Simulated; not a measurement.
## What each rung costs, and what it gives

The pair of CO2 (SMILES O=C=O, atoms 1–3) and OCS (SMILES O=C=S, atoms 4–6), both closed shells, in one local arrangement (a lower one may exist), relaxed at PBE0-D4/def2-TZVP:

O1  (0.026, -1.149, -2.360)
C2  (0.099, -0.100, -1.879)
O3  (0.172, 0.953, -1.404)
O4  (-0.152, -0.937, 1.118)
C5  (-0.104, -0.009, 1.802)
S6  (-0.040, 1.242, 2.724)
(Å)

Interaction energies are counterpoise-corrected; the time is that of the whole pair.

Computed with an electronic-structure code (basis: as named in each row); correlated methods freeze the cores. B3LYP uses VWN-RPA correlation. Extrapolation: Hartree–Fock as exp(−7.88 √X), correlation as X^−2.97.

Times are rough, for one single point on 4 threads of a shared host (Intel Xeon Platinum 8259CL).

The estimate by CCSD(T) at an estimated basis limit (MP2 extrapolated from triple and quadruple zeta, plus CCSD(T) − MP2 in triple zeta) is -5.5 kJ/mol.

```json
{"method": "HF", "basis": "STO-3G", "time (s)": "under 1", "interaction energy (kJ/mol)": "-1.0", "method less estimate": "4.5"}
{"method": "PBE-D4", "basis": "STO-3G", "time (s)": "under 1", "interaction energy (kJ/mol)": "-4.7", "method less estimate": "0.8"}
{"method": "SPW92", "basis": "def2-SVP", "time (s)": "under 1", "interaction energy (kJ/mol)": "-6.0", "method less estimate": "-0.5"}
{"method": "PBE-D4", "basis": "def2-SVP", "time (s)": "under 1", "interaction energy (kJ/mol)": "-5.4", "method less estimate": "0.1"}
{"method": "B3LYP-D4", "basis": "6-31G", "time (s)": "under 1", "interaction energy (kJ/mol)": "-7.3", "method less estimate": "-1.7"}
{"method": "PBE0-D4", "basis": "def2-SVP", "time (s)": "1", "interaction energy (kJ/mol)": "-5.6", "method less estimate": "0.0"}
{"method": "revPBE-D4", "basis": "def2-TZVPPD", "time (s)": "2", "interaction energy (kJ/mol)": "-5.8", "method less estimate": "-0.2"}
{"method": "PBE-D4", "basis": "def2-TZVPPD", "time (s)": "3", "interaction energy (kJ/mol)": "-5.8", "method less estimate": "-0.2"}
{"method": "BLYP-D4", "basis": "def2-TZVPPD", "time (s)": "3", "interaction energy (kJ/mol)": "-5.7", "method less estimate": "-0.1"}
{"method": "wB97M-V", "basis": "def2-SVP", "time (s)": "4", "interaction energy (kJ/mol)": "-5.4", "method less estimate": "0.2"}
{"method": "CCSD(T)", "basis": "def2-SVP", "time (s)": "4", "interaction energy (kJ/mol)": "-2.6", "method less estimate": "3.0"}
{"method": "PBE0-D4", "basis": "def2-TZVPPD", "time (s)": "4", "interaction energy (kJ/mol)": "-5.6", "method less estimate": "0.0"}
{"method": "HSE06-D4", "basis": "def2-TZVPPD", "time (s)": "4", "interaction energy (kJ/mol)": "-5.5", "method less estimate": "0.0"}
{"method": "r2SCAN-D4", "basis": "def2-TZVPPD", "time (s)": "4", "interaction energy (kJ/mol)": "-5.8", "method less estimate": "-0.2"}
{"method": "B3LYP-D4", "basis": "def2-TZVPPD", "time (s)": "4", "interaction energy (kJ/mol)": "-6.1", "method less estimate": "-0.5"}
{"method": "B97M-V", "basis": "def2-TZVPPD", "time (s)": "8", "interaction energy (kJ/mol)": "-5.0", "method less estimate": "0.6"}
{"method": "B2PLYP", "basis": "def2-TZVPPD", "time (s)": "8", "interaction energy (kJ/mol)": "-2.5", "method less estimate": "3.0"}
{"method": "wB97X-V", "basis": "def2-TZVPPD", "time (s)": "9", "interaction energy (kJ/mol)": "-5.4", "method less estimate": "0.1"}
{"method": "wB97M-V", "basis": "def2-TZVPPD", "time (s)": "10", "interaction energy (kJ/mol)": "-5.3", "method less estimate": "0.2"}
{"method": "MP2", "basis": "def2-QZVPPD", "time (s)": "20", "interaction energy (kJ/mol)": "-5.3", "method less estimate": "0.2"}
{"method": "CCSD(T)", "basis": "def2-TZVPPD", "time (s)": "130", "interaction energy (kJ/mol)": "-4.9", "method less estimate": "0.6"}
```

No T1 diagnostic of these runs exceeds 0.021.
